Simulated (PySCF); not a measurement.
A species of formula C5H9N has this rotational fingerprint, computed with PySCF, PBE0-D3(BJ)/def2-SVP geometry optimisation, gas phase:

```
Rotational constants : A = 8588, B = 2378, C = 2315 MHz
Dipole components    : |μa| = 1.32 D, |μb| = 0.69 D, |μc| = 1.32 D
Inertial defect      : -53.09 u·Å²
κ                    : -0.98
```

**Question.** Which structure is it? (One computed conformer of each.)
A. `[CH:1]#[C:2][CH2:3][NH:4][CH2:5][CH3:6]` with C2–C3–N4–C5 -176°, C3–N4–C5–C6 179°
B. `[CH2:1]=[CH:2][C@:3]1([CH3:4])[CH2:5][NH:6]1` with C1–C2–C3–C4 0°
C. `[CH3:1][CH2:2][C@@H:3]([CH3:4])[C:5]#[N:6]` with C1–C2–C3–C4 177°
D. `[CH3:1]/[CH:2]=[N:3]/[CH:4]1[CH2:5][CH2:6]1` with C2–N3–C4–C5 146°
E. `[NH2:1][CH2:2][C@H:3]1[C@H:4]2[CH2:5][C@@H:6]12` with H–N1–C2–C3 56° and -59°, N1–C2–C3–C4 -149°
F. `[CH2:1]1[CH2:2][CH:3]1[C@H:4]1[CH2:5][NH:6]1` with C2–C3–C4–C5 -171°

**Answer.** E. It is NC[C@H]1[C@H]2C[C@@H]12, a near-prolate asymmetric top, point group C1. The candidates at the same level (rigid rotor, commonest isotopes):

```csv
SMILES,A (MHz),B (MHz),C (MHz),μa (D),μb (D),μc (D),Δ (u·Å²),point group,rotor
NC[C@H]1[C@H]2C[C@@H]12,8588,2378,2315,1.32,0.69,1.32,-53.09,C1,near-prolate asymmetric top
C=C[C@]1(C)CN1,6053,2982,2361,0.63,0.82,0.76,-38.86,C1,asymmetric top
CC[C@@H](C)C#N,4081,3141,1920,2.22,3.13,0.57,-21.50,C1,asymmetric top
C#CCNCC,15258,1415,1331,0.65,0.39,0.84,-10.52,–,near-prolate asymmetric top
C/C=N/C1CC1,13340,1710,1682,0.44,0.00,1.21,-32.97,Cs,near-prolate asymmetric top
C1CC1[C@H]1CN1,9706,2295,2072,1.11,0.79,1.12,-28.38,C1,near-prolate asymmetric top
```

`C=C[C@]1(C)CN1` has A 30 % too low; `C#CCNCC` has A 78 % too high; `CC[C@@H](C)C#N` has A 52 % too low; `C1CC1[C@H]1CN1` has A 13 % too high; `C/C=N/C1CC1` has A 55 % too high. No structure here is proved a minimum.

Time and hardware: 6 timed runs behind this (PBE0-D3(BJ)/def2-SVP geometry optimisation; inputs of 15 atoms) took 20 to 55 s of wall time each (median 29 s), on one thread of Arm Neoverse N1 (where recorded). Some hosts were shared, so the times are rough.
